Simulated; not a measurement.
Zero-point energy: HF/STO-3G against CCSD(T) for 10 period-2 species (kcal/mol; each level at its own relaxed geometries; where no basis is named, def2-TZVP; correlated levels with the program's default frozen cores; DFT functionals carry a dispersion term only where D3 is named; B3LYP without a tag has the VWN-RPA local term).

```json
[
 {"species": "[BH(OH)]+, singlet", "quantity": "harmonic zero-point energy", "HF/STO-3G": "17.67", "B3LYP/6-31G*": "15.05", "MP2": "14.92", "CCSD(T)": "14.82", "HF/STO-3G − CCSD(T)": "+2.86"},
 {"species": "[CHO]+, singlet", "quantity": "harmonic zero-point energy", "HF/STO-3G": "11.11", "B3LYP/6-31G*": "10.38", "MP2": "10.10", "CCSD(T)": "10.16", "HF/STO-3G − CCSD(T)": "+0.96"},
 {"species": "[HBNH2]+, singlet", "quantity": "harmonic zero-point energy", "HF/STO-3G": "25.95", "B3LYP/6-31G*": "22.76", "MP2": "22.70", "CCSD(T)": "22.57", "HF/STO-3G − CCSD(T)": "+3.38"},
 {"species": "fluoromethane, singlet", "quantity": "harmonic zero-point energy", "HF/STO-3G": "29.00", "B3LYP/6-31G*": "24.79", "MP2": "25.09", "CCSD(T)": "24.79", "HF/STO-3G − CCSD(T)": "+4.22"},
 {"species": "hydronium, singlet", "quantity": "harmonic zero-point energy", "HF/STO-3G": "24.85", "B3LYP/6-31G*": "21.53", "MP2": "21.65", "CCSD(T)": "21.72", "HF/STO-3G − CCSD(T)": "+3.14"},
 {"species": "[H2COH]+, singlet", "quantity": "harmonic zero-point energy", "HF/STO-3G": "28.18", "B3LYP/6-31G*": "25.52", "MP2": "25.73", "CCSD(T)": "25.50", "HF/STO-3G − CCSD(T)": "+2.68"},
 {"species": "[NH4]+, singlet", "quantity": "harmonic zero-point energy", "HF/STO-3G": "35.30", "B3LYP/6-31G*": "31.29", "MP2": "31.25", "CCSD(T)": "31.10", "HF/STO-3G − CCSD(T)": "+4.20"},
 {"species": "iminoborane, singlet", "quantity": "harmonic zero-point energy", "HF/STO-3G": "19.12", "B3LYP/6-31G*": "15.91", "MP2": "15.65", "CCSD(T)": "15.53", "HF/STO-3G − CCSD(T)": "+3.58"},
 {"species": "hydrogen cyanide, singlet", "quantity": "harmonic zero-point energy", "HF/STO-3G": "11.95", "B3LYP/6-31G*": "10.33", "MP2": "9.95", "CCSD(T)": "10.01", "HF/STO-3G − CCSD(T)": "+1.94"},
 {"species": "[CH2F]+, singlet", "quantity": "harmonic zero-point energy", "HF/STO-3G": "18.25", "B3LYP/6-31G*": "17.08", "MP2": "17.25", "CCSD(T)": "16.99", "HF/STO-3G − CCSD(T)": "+1.25"}
]
```

Over these rows HF/STO-3G lies above CCSD(T) in 10 and below it in 0. Mean signed difference +2.82 kcal/mol (median +3.00), mean absolute 2.82 kcal/mol. Range: +0.96 ([CHO]+, singlet) to +4.22 (fluoromethane, singlet); the mean absolute value is 14.6 % of the mean CCSD(T) value. Mean absolute difference of the other levels: B3LYP/6-31G* 0.18, MP2 0.15. Closest to frozen-core CCSD(T)/def2-TZVP on these rows: MP2, with B3LYP/6-31G* close behind; MP2 shares the basis and frozen core of the reference.

CCSD(T) is a level with limits of its own, so these are differences from it and not errors. How the rows were picked: each rests on the lowest structure that CCSD(T) found for a species, here main-group singlets alone, and only if it has the bonds drawn (isomer and cluster sets apart). 29 such values of this class stand on points that pass the checks (modes over 15 cm⁻¹, clear bonding, no singlet with degenerate open orbitals and, where defined, T1 under 0.022 for singlets or 0.03 for open shells and <S²> within 0.1 of the pure value); d metals and atoms beyond krypton are not taken. For 22 of them HF/STO-3G reaches like points (same bonds, angles within 12°, torsions within 30°, angle sums at three-coordinate atoms within 8°) that pass too; the other 7 are left out, so the spread may be understated. These 10, one a species, are a random draw from those not tabulated elsewhere. Differences are taken before rounding.
